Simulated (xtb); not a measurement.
# GFN1-xTB run of CH2Cl2O (SMILES OC(Cl)Cl)

What is the solvation energy at fixed shape (ALPB, hexane) of CH2Cl2O at GFN1-xTB? 

The calculation is run with xtb 6.7.1.

3 further runs of the same task are left out: 3 set aside as unsound or not needed.

## Step 1: Starting point

The species is CH2Cl2O (6 atoms), meant as a singlet with charge 0. SMILES: `OC(Cl)Cl`.

Bond lengths: O1–C2 1.338 Å, C2–Cl3 1.803 Å, C2–Cl4 1.801 Å, O1–H5 0.970 Å. Angles: O1–C2–Cl3 112.3°, O1–C2–Cl4 112.3°, Cl3–C2–Cl4 107.3°, C2–O1–H5 111.7°. A long bond or contact: C2–H6 1.365 Å.

## Step 2: Energy and forces at GFN1-xTB

The input, xtb.inp:

```
$chrg 0
$spin 0
$end
```

The input, mol.sdf:

```

     RDKit          3D

  6  5  0  0  0  0  0  0  0  0999 V2000
    0.5915    1.0279   -0.2183 O   0  0  0  0  0  0  0  0  0  0  0  0
   -0.0556   -0.1214    0.0081 C   0  0  0  0  0  0  0  0  0  0  0  0
    0.8648   -1.5528   -0.5866 Cl  0  0  0  0  0  0  0  0  0  0  0  0
   -1.6751   -0.1622   -0.7796 Cl  0  0  0  0  0  0  0  0  0  0  0  0
    0.7436    1.1726   -1.1651 H   0  0  0  0  0  0  0  0  0  0  0  0
   -0.2413   -0.2747    1.3516 H   0  0  0  0  0  0  0  0  0  0  0  0
  2  1  1  0
  3  2  1  0
  4  2  1  0
  5  1  1  0
  6  2  1  0
M  END
$$$$
```

Started as:

```bash
xtb mol.sdf -I xtb.inp --grad --gfn1 --wbo --pop > out.txt 2> xtb.err
```

Standard output:

```text
* xtb version 6.7.1
[...]
[WARNING] Please study the warnings concerning your input carefully
-1- prog_main_parseArguments: The use of '--gfn1' is discouraged, please use '--gfn 1' next time
########################################################################
[...]
          :  # basis functions                  32          :
[...]
          :  # electrons                        26          :
[...]
          :  Hamiltonian                  GFN1-xTB          :
[...]
          :  net charge                          0          :
          :  unpaired electrons                  0          :
[...]
   *** convergence criteria satisfied after 10 iterations ***
[...]
         ::                     SUMMARY                     ::
         :::::::::::::::::::::::::::::::::::::::::::::::::::::
         :: total energy             -16.364720262265 Eh    ::
         :: gradient norm              0.109949670577 Eh/a0 ::
         :: HOMO-LUMO gap              5.960142285799 eV    ::
         ::.................................................::
         :: SCC energy               -16.405641066771 Eh    ::
         :: -> electrostatic           0.044846912355 Eh    ::
         :: repulsion energy           0.042831957739 Eh    ::
         :: dispersion energy         -0.001911153234 Eh    ::
         :: halogen bond corr.         0.000000000000 Eh    ::
         :: add. restraining           0.000000000000 Eh    ::
         :: total charge               0.000000000000 e     ::
         :::::::::::::::::::::::::::::::::::::::::::::::::::::
[...]
        13        2.0000           -0.4642164             -12.6320 (HOMO)
        14                         -0.2451852              -6.6718 (LUMO)
[...]
     #   Z sym  total        # sym  WBO       # sym  WBO       # sym  WBO
 ---------------------------------------------------------------------------
     1   8 O    2.037 --     2 C    1.089     5 H    0.841
     2   6 C    3.861 --     1 O    1.089     6 H    0.938     4 Cl   0.918
                             3 Cl   0.917
     3  17 Cl   1.037 --     2 C    0.917
     4  17 Cl   1.038 --     2 C    0.918
     5   1 H    0.888 --     1 O    0.841
     6   1 H    1.018 --     2 C    0.938
 ---------------------------------------------------------------------------
[...]
          | TOTAL ENERGY              -16.364720262265 Eh   |
          | GRADIENT NORM               0.109949670577 Eh/α |
          | HOMO-LUMO GAP               5.960142285799 eV   |
           -------------------------------------------------
[...]
```

Standard error:

```text
normal termination of xtb
```

It took 0.026 s on 1 thread of Intel Xeon 6975P-C (Granite Rapids), shared host.

## Step 3: Energy and forces at GFN1-xTB (ALPB hexane)

The input, xcontrol:

```
$chrg 0
$spin 0
$end
```

The input, struc.sdf:

```

     RDKit          3D

  6  5  0  0  0  0  0  0  0  0999 V2000
    0.5915    1.0279   -0.2183 O   0  0  0  0  0  0  0  0  0  0  0  0
   -0.0556   -0.1214    0.0081 C   0  0  0  0  0  0  0  0  0  0  0  0
    0.8648   -1.5528   -0.5866 Cl  0  0  0  0  0  0  0  0  0  0  0  0
   -1.6751   -0.1622   -0.7796 Cl  0  0  0  0  0  0  0  0  0  0  0  0
    0.7436    1.1726   -1.1651 H   0  0  0  0  0  0  0  0  0  0  0  0
   -0.2413   -0.2747    1.3516 H   0  0  0  0  0  0  0  0  0  0  0  0
  2  1  1  0
  3  2  1  0
  4  2  1  0
  5  1  1  0
  6  2  1  0
M  END
$$$$
```

Started as:

```bash
xtb struc.sdf --grad --alpb hexane --wbo --pop --gfn 1 --input xcontrol > xtb.out
```

Standard output:

```text
* xtb version 6.7.1
[...]
      * Solvation model:               ALPB
        Solvent                        hexane
[...]
        Solvent mass                       8.6180E+01 g/mol
[...]
          :  # basis functions                  32          :
[...]
          :  # electrons                        26          :
[...]
          :  Hamiltonian                  GFN1-xTB          :
[...]
          :  net charge                          0          :
          :  unpaired electrons                  0          :
[...]
   *** convergence criteria satisfied after 10 iterations ***
[...]
         ::                     SUMMARY                     ::
         :::::::::::::::::::::::::::::::::::::::::::::::::::::
         :: total energy             -16.370090282097 Eh    ::
         :: total w/o Gsasa/hb       -16.367149748627 Eh    ::
         :: gradient norm              0.109583898475 Eh/a0 ::
         :: HOMO-LUMO gap              5.974284629624 eV    ::
         ::.................................................::
         :: SCC energy               -16.411011086603 Eh    ::
         :: -> electrostatic           0.046010122569 Eh    ::
         :: -> Gsolv                  -0.005412972301 Eh    ::
         ::    -> Gelec               -0.002472438830 Eh    ::
         ::    -> Gsasa               -0.007100022175 Eh    ::
         ::    -> Ghb                  0.000000000000 Eh    ::
         ::    -> Gshift               0.004159488704 Eh    ::
         :: repulsion energy           0.042831957739 Eh    ::
         :: dispersion energy         -0.001911153234 Eh    ::
         :: halogen bond corr.         0.000000000000 Eh    ::
[...]
        13        2.0000           -0.4639683             -12.6252 (HOMO)
        14                         -0.2444173              -6.6509 (LUMO)
[...]
     #   Z sym  total        # sym  WBO       # sym  WBO       # sym  WBO
 ---------------------------------------------------------------------------
     1   8 O    2.032 --     2 C    1.090     5 H    0.834
     2   6 C    3.859 --     1 O    1.090     6 H    0.938     4 Cl   0.916
                             3 Cl   0.916
     3  17 Cl   1.035 --     2 C    0.916
     4  17 Cl   1.036 --     2 C    0.916
     5   1 H    0.879 --     1 O    0.834
     6   1 H    1.017 --     2 C    0.938
 ---------------------------------------------------------------------------
[...]
          | TOTAL ENERGY              -16.370090282097 Eh   |
          | GRADIENT NORM               0.109583898475 Eh/α |
          | HOMO-LUMO GAP               5.974284629624 eV   |
           -------------------------------------------------
[...]
```

Standard error:

```text
normal termination of xtb
```

It took 0.026 s on 1 thread of Intel Xeon 6975P-C (Granite Rapids), shared host.

## Step 4: Results

Level: GFN1-xTB.

```
                                        quantity         value
                         gas phase: total energy  -16.36472 Eh
                        gas phase: dipole moment        1.09 D
                          gas phase: HOMO energy     -12.63 eV
                          gas phase: LUMO energy      -6.67 eV
                        gas phase: HOMO–LUMO gap       5.96 eV
                    gas phase: dispersion energy  -5.02 kJ/mol
             gas phase: largest force on an atom    4.243 eV/Å
                      ALPB, hexane: total energy  -16.37009 Eh
                     ALPB, hexane: dipole moment        1.12 D
                       ALPB, hexane: HOMO energy     -12.63 eV
                       ALPB, hexane: LUMO energy      -6.65 eV
                     ALPB, hexane: HOMO–LUMO gap       5.97 eV
                 ALPB, hexane: dispersion energy  -5.02 kJ/mol
        ALPB, hexane: solvent term in the energy  -14.2 kJ/mol
          ALPB, hexane: largest force on an atom    4.230 eV/Å
energy change from gas to solvent at fixed shape     -0.146 eV
```

In words: The solvent model (ALPB, hexane) lowers the energy by 0.15 eV (−14.1 kJ/mol) at the same shape. Mulliken charges (gas phase) run from -0.51 on O1 to +0.40 on C2. Mulliken charges (ALPB, hexane) run from -0.51 on O1 to +0.40 on C2.
